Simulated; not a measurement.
System: dimethylsilyl formate, C$_{3}$H$_{8}$O$_{2}$Si, net charge 0, singlet state. SMILES: C[SiH](C)OC=O
Geometry from a B3LYP-D3(BJ)/def2-TZVP optimisation:
```
Si
O 1 1.7117
C 2 1.3320 1 122.84
O 3 1.2022 2 125.40 1 0.00
H 3 1.0987 4 123.66 2 180.00
H 1 1.4790 2 101.29 3 -180.00
C 1 1.8607 6 110.82 2 116.63
H 7 1.0904 1 110.77 6 -178.32
H 7 1.0916 8 108.50 1 -122.23
H 7 1.0929 8 108.44 9 -116.83
C 1 1.8607 6 110.82 2 -116.63
H 11 1.0904 1 110.77 6 178.32
H 11 1.0916 12 108.50 1 122.23
H 11 1.0929 12 108.44 13 116.83
```
Charge 0, spin multiplicity 1.

Wanted: enthalpy of formation at 298 K, in kcal/mol. Terms: no dispersion term unless named; 6-31G* and kin with 6d, 5d where marked; no spin-orbit coupling; non-relativistic; frozen cores in correlated levels; open shells spin-unrestricted. Basis-set limits of correlation are two-point, X^-3; Hartree-Fock from the larger set. First-principles rows: single points at B3LYP-D3(BJ) geometries, with unscaled harmonic terms from B3LYP/6-31G* at its own minima, enthalpies of formation by atomisation with measured atoms.

| species | coefficient | E at B3LYP/6-31G*, Eh | E at wB97X-V/def2-TZVPD, Eh | H(298 K) - E, kcal/mol |
|---|---|---|---|---|
| C[SiH](C)OC=O | +1 | -559.14615 | -559.14368 | 73.63 |
| C atom | -3 | -37.84628 | -37.84665 | - |
| H atom | -8 | -0.50027 | -0.50049 | - |
| O atom | -2 | -75.06062 | -75.06921 | - |
| Si atom | -1 | -289.37173 | -289.31750 | - |

The atoms take no thermal term, since their enthalpies of formation at 0 K are used: the result is the sum of coefficient times E, plus the molecule's thermal term, plus number times (enthalpy of formation minus H(298) - H(0)) over the atoms. Measured values of the atoms (G2/97 table in ASE), kcal/mol:

```csv
atom,number,enthalpy of formation of the gas at 0 K,H(298) - H(0) of the element's standard state
C,3,169.98,0.25
H,8,51.63,1.01
O,2,58.99,1.04
Si,1,106.60,0.76
```

Coupled cluster is a level with limits of its own, used here on species with T1 under 0.025 (0.045 for open shells) and stable references: CCSD(T)/CBS(cc-pV(T+d)Z,cc-pV(Q+d)Z). Value to compare with, CCSD(T)/CBS(cc-pV(T+d)Z,cc-pV(Q+d)Z): -133.9 kcal/mol. 1 Eh = 627.5095 kcal/mol.

Task: Compute it at each level from the table, and compare with CCSD(T)/CBS(cc-pV(T+d)Z,cc-pV(Q+d)Z).

Result: 
- B3LYP/6-31G*: the sum of coefficient times E is -2.11218 Eh, or -1325.41 kcal/mol; the thermal terms add 73.63; the atoms' measured terms add 1135.89. Result: -115.9 kcal/mol. Its difference against CCSD(T)/CBS(cc-pV(T+d)Z,cc-pV(Q+d)Z) is 18.0 kcal/mol.
- wB97X-V/def2-TZVPD: the sum of coefficient times E is -2.14389 Eh, or -1345.31 kcal/mol; the thermal terms add 73.63; the atoms' measured terms add 1135.89. Result: -135.8 kcal/mol. Its difference against CCSD(T)/CBS(cc-pV(T+d)Z,cc-pV(Q+d)Z) is -1.9 kcal/mol.
